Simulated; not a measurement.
A made-up structure of C$_{3}$H$_{5}$O (charge +1), closed shell:

```
atom    x (Å)    y (Å)    z (Å)
  C1  -0.6211   0.3651  -0.8580
  C2   0.6453   0.4183  -0.1250
  C3  -0.0500  -0.6254   0.7657
  O4  -1.2330  -0.4868  -0.1594
  H5  -1.0787   0.8257  -1.7345
  H6   0.8717   1.3909   0.3228
  H7  -1.0679   0.5083   0.0925
  H8   0.3041  -1.6526   0.7226
  H9  -0.3554  -0.3236   1.7647
```

It is relaxed with PBE-D4/def2-SVP and then PBE0-D4/def2-TZVP. Atoms count as bonded within 1.22 times the sum of their covalent radii (H–H: 0.88 Å). The end point is not checked to be a true minimum.

(1) Does its bonding change? (A judgement: the text doesn't fix the answer.)

Answers

(1) The calculation gives: Yes. Formed: none; broken: C1–H7.

Where it ends: The first stage lowers the energy by 5.09 eV in 17 steps. It ends as C₃H₅O ([CH]1[CH][OH][CH2]1), total charge +1:
| atom | x (Å) | y (Å) | z (Å) |
| --- | --- | --- | --- |
| C1 | -0.4577 | 0.6269 | -0.8372 |
| C2 | 0.5807 | 0.5566 | -0.0324 |
| C3 | -0.0459 | -0.5019 | 0.8082 |
| O4 | -1.2200 | -0.4554 | -0.1868 |
| H5 | -0.8627 | 1.0877 | -1.7253 |
| H6 | 1.5447 | 1.0387 | -0.0042 |
| H7 | -2.0793 | -0.1963 | 0.1986 |
| H8 | 0.3629 | -1.5106 | 0.7718 |
| H9 | -0.4075 | -0.2257 | 1.7987 |

Labels in which every atom is bracketed show which atoms are joined, not bond orders.

For scale, one of the runs: PBE0-D4/def2-TZVP relaxation, 154 basis functions, launched by `dft run in.yaml --threads 2 --pin off --events-out ev --progress --plain --max-ram 4352MiB`. Hardware: 2 CPU threads of an Arm Neoverse V1, shared host. Wall time about 20 s.
